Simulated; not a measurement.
The same path of C$_{2}$H$_{4}$OS (8 atoms, charge 0, multiplicity 1) was run twice with different band settings. The coordinate that changes most is the dihedral H5–C1–S2–C3.

All numbers below come from an electronic-structure code, RKS B3LYP-D4/def2-SVP.

Relaxed end points:

```xyz
8
Properties=species:S:1:pos:R:3
C -0.503 1.069 -0.174
S 0.489 0.193 1.077
C 0.682 -1.362 0.247
O 0.236 -1.638 -0.835
H 0.053 1.138 -1.118
H -0.699 2.073 0.224
H -1.449 0.539 -0.345
H 1.284 -2.068 0.869
```

```xyz
8
Properties=species:S:1:pos:R:3
C -0.668 0.973 -0.173
S -0.393 -0.318 1.080
C 0.856 -1.262 0.247
O 1.312 -1.015 -0.839
H -1.060 0.529 -1.098
H 0.273 1.495 -0.390
H -1.401 1.674 0.248
H 1.173 -2.133 0.870
```

Common settings: spring 5.0 eV/Å²; optimiser quadratic models (default); start path through a guess of the saddle point; force threshold 0.05 eV/Å; iteration limit 60; end points relaxed.

| run | movable images | climbing image |
| --- | --- | --- |
| 1 | 7 | yes |
| 2 | 4 | no |

Question: What does each run give, and how far can it be trusted?

Answer: Run 1: converged after 7 iterations, highest image 0.000 eV above the first end. A structure lower than the first end lies on the path between it and the top, so the climb from that side starts below the end, which may itself be a saddle point or a shallow side well. The top lies less than 8 meV above the higher end, about what the thresholds resolve: that end is a shoulder or a very shallow well. A vibrational analysis at the climbing image gives no mode beyond 40i cm⁻¹: the surface is too flat there to confirm a saddle point.
Run 2: converged after 7 iterations, highest image 0.000 eV above the first end. The highest image is an end point: on this band no image between the ends rises above it. Inner images lie up to 0.007 eV below the lower end, so the ends aren't the lowest states on this path.

Wall time of the runs: B3LYP-D4/def2-SVP relaxation (2 runs, 8 atoms), 21 to 24 s each; B3LYP-D4/def2-SVP vibrational analysis, 71 s; B3LYP-D4/def2-SVP path search (2 runs, 8 atoms), 73 s to 2.1 min each. They ran on one thread of Arm Neoverse V2. Launch command: `dft run input.yaml --threads 1 --pin off --max-ram 2048MiB --backend cpu --events-out ev --progress --plain --runs-dir out`. This isn't a like-for-like benchmark. The hosts were shared, and the program was a development build.
